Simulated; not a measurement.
System: S₂, charge 0, triplet. S2 (SMILES S=S, triplet).
B3LYP-D3(BJ)/def2-TZVP minimum from the program:
```
S
S 1 1.9037
```
Charge 0, spin multiplicity 3.

Quantity: atomisation energy (electronic, to ground-state atoms), in kJ/mol. Radicals and triplets start from unrestricted determinants; spin-orbit coupling is neglected. Cores are frozen in correlated methods. Rows without X2C or -DK are non-relativistic. CBS(X,Y): correlation extrapolated as X^-3, Hartree-Fock from the larger set (Q,5: extrapolated as (X+1)exp(-9√X)). A bracket is a step between two methods taken in the basis named. '+ core + X2C': CCSD(T) terms for core correlation (cc-pwCVTZ, 1s frozen past Ne) and scalar relativity (cc-pVTZ-DK). The UHF reference of S2 (S=S, triplet) is spin-contaminated (<S^2> up to 0.06 over the pure value in the sets run).

Compared with CCSD(T)/CBS(cc-pV(Q+d)Z,cc-pV(5+d)Z) + [CCSDT(Q) - CCSD(T)]/cc-pV(Q+d)Z + [CCSDTQ - CCSDT(Q)]/cc-pV(D+d)Z + core + X2C: 435.6 kJ/mol.

Costs are rough ratios of core time, to one figure, on one kind of shared machine, summed over the single points of the molecules; atoms, geometries and frequencies are left out. The first row took roughly 40 core seconds; short runs hold start-up time.

```
level                                                                                                                   program  cost relative to the first row
----------------------------------------------------------------------------------------------------------------------  -------  ------------------------------
CCSD(T)/cc-pV(Q+d)Z                                                                                                     unnamed                               1
CCSDT(Q)/cc-pV(D+d)Z                                                                                                    unnamed                               1
CCSD(T)/cc-pV(5+d)Z                                                                                                     unnamed                               3
CCSD(T)/CBS(cc-pV(Q+d)Z,cc-pV(5+d)Z) + [CCSDT(Q) - CCSD(T)]/cc-pV(D+d)Z + core + X2C                                    unnamed                               8
CCSD(T)/CBS(cc-pV(Q+d)Z,cc-pV(5+d)Z) + [CCSDTQ - CCSD(T)]/cc-pV(D+d)Z + core + X2C                                      unnamed                              60
CCSD(T)/CBS(cc-pV(Q+d)Z,cc-pV(5+d)Z) + [CCSDT(Q) - CCSD(T)]/cc-pV(T+d)Z + [CCSDTQ - CCSDT(Q)]/cc-pV(D+d)Z + core + X2C  unnamed                              60
```

### Question
Among the rows that cost no more than CCSD(T)/CBS(cc-pV(Q+d)Z,cc-pV(5+d)Z) + [CCSDT(Q) - CCSD(T)]/cc-pV(D+d)Z + core + X2C, which comes nearest?

### Answer
CCSD(T)/CBS(cc-pV(Q+d)Z,cc-pV(5+d)Z) + [CCSDT(Q) - CCSD(T)]/cc-pV(D+d)Z + core + X2C.
| level | difference (kJ/mol) |
|---|---|
| CCSD(T)/cc-pV(Q+d)Z | -18.1 |
| CCSDT(Q)/cc-pV(D+d)Z | -77.0 |
| CCSD(T)/cc-pV(5+d)Z | -10.6 |
| CCSD(T)/CBS(cc-pV(Q+d)Z,cc-pV(5+d)Z) + [CCSDT(Q) - CCSD(T)]/cc-pV(D+d)Z + core + X2C | 0.9 |
| CCSD(T)/CBS(cc-pV(Q+d)Z,cc-pV(5+d)Z) + [CCSDTQ - CCSD(T)]/cc-pV(D+d)Z + core + X2C | 0.6 |
| CCSD(T)/CBS(cc-pV(Q+d)Z,cc-pV(5+d)Z) + [CCSDT(Q) - CCSD(T)]/cc-pV(T+d)Z + [CCSDTQ - CCSDT(Q)]/cc-pV(D+d)Z + core + X2C | 0.0 |
